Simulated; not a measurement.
## 1,3-hydrogen shift

Start structure (C3H4OS, singlet), relaxed at PBE0-D4/def2-TZVP:

```json
{"atom": "H1", "x (Å)": "-0.3449", "y (Å)": "-1.8170", "z (Å)": "-2.2049"}
{"atom": "S2", "x (Å)": "0.2819", "y (Å)": "-1.5890", "z (Å)": "-1.0415"}
{"atom": "C3", "x (Å)": "-0.5393", "y (Å)": "-0.0120", "z (Å)": "-0.8162"}
{"atom": "C4", "x (Å)": "-0.1796", "y (Å)": "0.7267", "z (Å)": "0.4106"}
{"atom": "C5", "x (Å)": "0.6913", "y (Å)": "0.3165", "z (Å)": "1.3233"}
{"atom": "O6", "x (Å)": "-1.3315", "y (Å)": "0.4147", "z (Å)": "-1.6127"}
{"atom": "H7", "x (Å)": "-0.7058", "y (Å)": "1.6709", "z (Å)": "0.5081"}
{"atom": "H8", "x (Å)": "0.9058", "y (Å)": "0.9146", "z (Å)": "2.2008"}
{"atom": "H9", "x (Å)": "1.2221", "y (Å)": "-0.6255", "z (Å)": "1.2325"}
```

The step: C₃H₄OS ([CH2][CH][C]([O])[SH]) → C₃H₄OS (C=CC(O)=S); bonds formed: H1–O6; bonds broken: H1–S2. Program: an electronic-structure code. Basis: def2-TZVPP and def2-QZVPP. Cores are frozen in the correlated methods. Extrapolation: Hartree–Fock as exp(−7.88 √X), correlation as X^−2.97. Energies below are by CCSD(T) at an estimated basis limit (MP2 extrapolated from triple and quadruple zeta, plus CCSD(T) − MP2 in triple zeta).

Task: What are the electronic barrier and the energy of the step, from the start structure to the end structure? (To be estimated.)

Result: The calculation gives: Barrier 1.297 eV; step energy 0.025 eV (uphill); reverse barrier, their difference, 1.272 eV. Barrier and step energy count from the start structure, the reverse barrier from the end structure.

The saddle point: One imaginary mode of 1708i cm⁻¹.
```json
{"pair": "H1–O6", "start (Å)": "2.51", "saddle (Å)": "1.35", "end (Å)": "0.97"}
{"pair": "H1–S2", "start (Å)": "1.34", "saddle (Å)": "1.63", "end (Å)": "2.53"}
```

Zero-point energy (harmonic, PBE0-D4): ZPE is 1.677 eV at the start and 1.616 eV at the saddle, so the barrier goes from 1.297 to 1.235 eV.

The T1 diagnostic stays at or below 0.020. The restricted Hartree–Fock reference is unstable towards an unrestricted one at one or more of these structures.

Labels in which every atom is bracketed show which atoms are joined, not bond orders.

For scale, one of the runs: CCSD(T)/def2-TZVPP, 222 basis functions (an equivalent command: `dft run in.yaml --threads 4`). Time: 27 s of wall clock on 4 CPU threads; the host was shared. Peak host memory: 3.9 GiB.
